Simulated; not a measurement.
`CCCNC` and `CNCCN` differ in one atom or group.

PBE0-D4/def2-TZVP geometries, multiplicity 1. Each molecule was computed in one conformer, which needn't be the lowest.

```json
{"property": "HOMO–LUMO gap (ωB97M-V/def2-TZVPP) / eV", "`CCCNC`": "11.31"}
{"property": "HOMO energy (PBE0/def2-TZVPP) / eV", "`CCCNC`": "-6.36"}
{"property": "HOMO energy (PBE/def2-TZVPP) / eV", "`CCCNC`": "-4.95"}
{"property": "LUMO energy (B3LYP/def2-TZVPP) / eV", "`CCCNC`": "0.81"}
{"property": "size of the dipole moment (ωB97M-V/def2-TZVPP) / D", "`CCCNC`": "0.98"}
{"property": "LUMO energy (PBE0/def2-TZVPP) / eV", "`CCCNC`": "1.15"}
```

What does the change do to each property? (Estimate.)

The calculation gave: 
| property | `CNCCN` | shift |
| --- | --- | --- |
| HOMO–LUMO gap (ωB97M-V/def2-TZVPP) / eV | 11.45 | 0.14 |
| HOMO energy (PBE0/def2-TZVPP) / eV | -6.54 | -0.18 |
| HOMO energy (PBE/def2-TZVPP) / eV | -5.13 | -0.18 |
| LUMO energy (B3LYP/def2-TZVPP) / eV | 0.75 | -0.06 |
| size of the dipole moment (ωB97M-V/def2-TZVPP) / D | 1.88 | 0.90 |
| LUMO energy (PBE0/def2-TZVPP) / eV | 1.10 | -0.05 |

With PBE0 the HOMO falls by 0.18 eV and the LUMO falls by 0.05 eV, so the gap widens by about 0.13 eV. PBE moves the HOMO by -0.18 eV and ωB97M-V by -0.19 eV. The zero-point energy changes by -27.6 kJ/mol with -3 modes. Dipoles are sizes alone; their direction can turn.

B3LYP here is the variant with VWN-RPA as its local correlation; programs differ in this.

Positive LUMOs are unbound, so they and the gaps depend on the basis.

Wall-clock times of runs on species here (15 to 16 atoms): PBE0-D4/def2-TZVPP single point (2 runs), 2.8 to 3.2 s each; B97M-V/def2-TZVPP single point (2 runs), 6 to 6.5 s each; wB97M-V/def2-TZVPP single point (2 runs), 9.5 to 13 s each; PBE0-D4/def2-TZVP relaxation (2 runs), 18 to 20 s each; PBE0-D4/def2-TZVP vibrational analysis (2 runs), 2.6 min each. They ran on 4 threads of Arm Neoverse V2 or Intel Xeon Platinum 8581C (where recorded). Some hosts were shared, and the program was a development build.
